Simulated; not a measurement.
**CHSi (doublet): trial inputs and their diagnosis at distance Si1–H3 = 1.500 Å**

1 input is run for CHSi (doublet) as typed; the log has to tell whether the result can be used and what must change.

Method: the settings change from run to run; program: unnamed code, Gaussian basis.

24 further runs of the same task are left out: 5 for a known fault of the program, 16 that didn't finish, 3 set aside as unsound or not needed.

### Step 1. The system

The geometry derives from a PBE0/def2-TZVP stationary point (not a proven minimum). One bond is set to the value named and the two fragments are kept rigid.

3 atoms, charge 0, spin multiplicity 2.

Atoms are counted from 1 here; the program's logs count them from 0.

Bond lengths: Si1–C2 1.726 Å, Si1–H3 1.500 Å. Angles: C2–Si1–H3 180.0°.

As a file:

```
Si    0.0000    0.0000    0.0756
C     0.0000    0.0000   -1.6507
H     0.0000    0.0000    1.5751
```

### Step 2. Try 1

Contents of in.yaml:

```yaml
crystal:
  periodic: [false, false, false]
  atoms:
    - {symbol: Si, position_ang: [0.000000, 0.000000, 0.075579]}
    - {symbol: C, position_ang: [0.000000, 0.000000, -1.650691]}
    - {symbol: H, position_ang: [0.000000, 0.000000, 1.575112]}
basis:
  gaussian: {orbitals: 6-31G}
magnetization: {spin_polarized: false, initial_magnetization: 1}
correlation: {active_space: {window: {electrons: 5, orbitals: 7}, states: [{multiplicity: 2, weights: [1, 1, 1, 1]}, {multiplicity: 4, weights: [1]}]}}
nroots: 3
output: {forces: true}
```

On the command line:

```
$ dft run in.yaml --threads 1 --pin off --events-out ev --progress --plain --max-ram 2393MiB
```

Standard output:

```text
Error: YAML parse error: error: line 11 column 1: unknown field `nroots`, expected one of crystal, accuracy, basis, kpoints, hamiltonian, magnetization, projection, total_charge, correlation, batch, efield, external_charges, scf, relax, neb, saddle, md, ramp, phonons, dielectric, real_time, elastic, magnetic_configurations, gw, evaluate, workflow, output, checkpoint, execution
  --> <input>:11:1
   |
 9 | magnetization: {spin_polarized: false, initial_magnetization: 1}
10 | correlation: {active_space: {window: {electrons: 5, orbitals: 7},…
11 | nroots: 3
   | ^ unknown field `nroots`, expected one of crystal, accuracy, basis, kpoints, hamiltonian, magnetization, projection, total_charge, correlation, batch, efield, external_charges, scf, relax, neb, saddle, md, ramp, phonons, dielectric, real_time, elastic, magnetic_configurations, gw, evaluate, workflow, output, checkpoint, execution
12 | output: {forces: true}
   |
```

Run time: 0.03 s. Hardware: 1 thread of Arm Neoverse V1, shared host.

**Diagnosis.** The run was refused. The input holds a key that the program doesn't read here. Cure: remove it or spell it as the reference does.

### Step 3. How the runs ended

| try | level | ended | cause | time |
| --- | --- | --- | --- | --- |
| 1 | CASSCF(5,7)/6-31G | refused | the input holds a key that the program doesn't read here | 0.03 s |

1 refused.
